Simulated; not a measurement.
## Ligand exchange: NaCl + CHF3O → NaOH + CClF3

Species: NaCl, singlet; CHF3O `OC(F)(F)F`, singlet; NaOH `[OH][Na]`, singlet; CClF3 `FC(F)(F)Cl`, singlet. The partners trade Cl for OH: Na–Cl and C–OH bonds give way to Na–OH and C–Cl.

Shapes, held fixed at every level: PBE0-D4/def2-TZVP. Programs: an electronic-structure code. The zero-point and thermal change to 298 K, harmonic and unscaled (PBE0-D4/def2-TZVP), is -6.9 kJ/mol.

**Question.** Estimate ΔH(298 K) of this reaction.

**Answer.** The highest level, CCSD(T)/def2-TZVPP, gives ΔH(298 K) = +199.2 kJ/mol; the levels span +188.9 to +218.5. The column of differences is taken from that level and isn't an error. No measured value is set beside it here. Outer-core shells of Na are correlated, in sets that cover them unevenly. Core time is wall time times threads, on shared x86 and Arm servers, and rough.

```
                level                    kind  ΔH(298 K) (kJ/mol)  less CCSD(T)/def2-TZVPP core time (sum over the molecules)
     SPW92/def2-TZVPP                     LDA              +188.9                    -10.3                              4.4 s
  BHLYP-D4/def2-TZVPP           global hybrid              +214.7                    +15.5                              9.4 s
   PBE0-D4/def2-TZVPP           global hybrid              +202.2                     +3.0                              8.6 s
r2SCAN0-D4/def2-TZVPP           global hybrid              +211.0                    +11.8                               14 s
   wB97X-V/def2-TZVPP  range-separated hybrid              +200.3                     +1.1                               23 s
    B2PLYP/def2-TZVPP           double hybrid              +195.0                     -4.2                               16 s
         MP2/def2-SVP     perturbation theory              +218.5                    +19.3                                  –
   CCSD(T)/def2-TZVPP   coupled cluster or CI              +199.2                      0.0                               86 s
```

Timing: 36 timed runs behind this (inputs of 2 to 6 atoms) took 0.15 to 60 s of wall time each (median 1.4 s), on 2 threads of AMD EPYC 7R13 (where recorded). For example: CCSD(T)/def2-SVP single point (4 runs), 0.15 to 2.5 s each; PBE0-D4/def2-TZVPP single point (4 runs), 0.4 to 1.6 s each; BHLYP-D4/def2-TZVPP single point (4 runs), 0.45 to 1.8 s each; wB97X-V/def2-TZVPP single point (4 runs), 1.6 to 4.1 s each; CCSD(T)/def2-TZVPP single point (4 runs), 0.55 to 26 s each; PBE0-D4/def2-TZVP vibrational analysis (4 runs), 4.3 to 60 s each. Each time covers all that its run computed. Some hosts were shared, and the program was a development build.
